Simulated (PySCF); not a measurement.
Molecule: N-Ethylacetamide (O=C(NCC)C, C$_{4}$H$_{9}$NO).

Geometry (Å), atoms numbered from 1 in this order:
```xyz
15

C     2.1278   -0.2755    0.5371
C     1.2487    0.4843   -0.4440
N    -0.0837   -0.0580   -0.5603
C    -1.1436    0.4819    0.1050
C    -2.4452   -0.2751   -0.0393
O    -1.0503    1.4875    0.7812
H     1.6752   -0.2719    1.5400
H     2.2694   -1.3237    0.2285
H     3.1225    0.1901    0.6107
H     1.1230    1.5241   -0.1095
H     1.7150    0.5104   -1.4431
H    -0.2144   -0.9292   -1.0562
H    -2.5916   -0.9067    0.8508
H    -3.2691    0.4491   -0.0682
H    -2.4837   -0.9147   -0.9327
```

Geometry PBE0-D3(BJ)/def2-SVP throughout; GIAO in PySCF, gas phase, one conformer, non-relativistic; equivalent atoms averaged; functional PBE0.

Task: How do the absolute shieldings σ depend on the basis set? (a selection of nuclei; ppm; last column core-seconds on shared hosts with different chips, so compare them loosely)

Result: 
```
  basis set  functions    C4     C2     C5     C1      O6    H12  H10/H11  H13/H14/H15  H7/H8/H9  core-s
   pcSseg-0         72  16.7  159.8  165.7  174.0  -116.8  29.25    29.51        30.78     31.69     8.9
    cc-pVDZ        129  37.3  162.9  173.9  178.6   -41.4  27.14    28.09        29.76     30.43      17
   pcSseg-1        147  16.6  150.3  160.6  166.4   -78.8  26.88    28.03        29.53     30.29      21
aug-cc-pVDZ        219  31.3  161.9  173.0  177.9   -32.6  26.56    27.92        29.60     30.42      37
   IGLO-III        300  11.6  148.7  160.1  165.8   -70.8  26.58    27.97        29.63     30.46      59
    cc-pVTZ        306  20.0  153.2  164.3  169.8   -62.9  26.54    27.93        29.59     30.40      58
```

Task: Which nucleus among those listed moves most, in ppm?

Result: O6 (amide-type carbonyl oxygen): from -116.8 ppm with pcSseg-0 to -32.6 ppm with aug-cc-pVDZ. The smallest spread is 1.26 ppm, at H13/H14/H15. Proton shifts span only some 12 ppm, so a few tenths of a ppm matter as much there as several ppm in carbon.

Task: Taking the largest basis, cc-pVTZ (306 functions), as the yardstick, rank the others by their worst heavy-atom deviation.

Result: IGLO-III 8.3 ppm (300 functions), pcSseg-1 15.9 ppm (147 functions), cc-pVDZ 21.5 ppm (129 functions), aug-cc-pVDZ 30.3 ppm (219 functions), pcSseg-0 53.8 ppm (72 functions).

A small basis that lands close on one nucleus may do so by chance; judge by the trend and by all nuclei.

Hardware used for the timed runs behind this: one thread of Intel Xeon Platinum 8259CL (where recorded). Some machines were shared with other jobs.
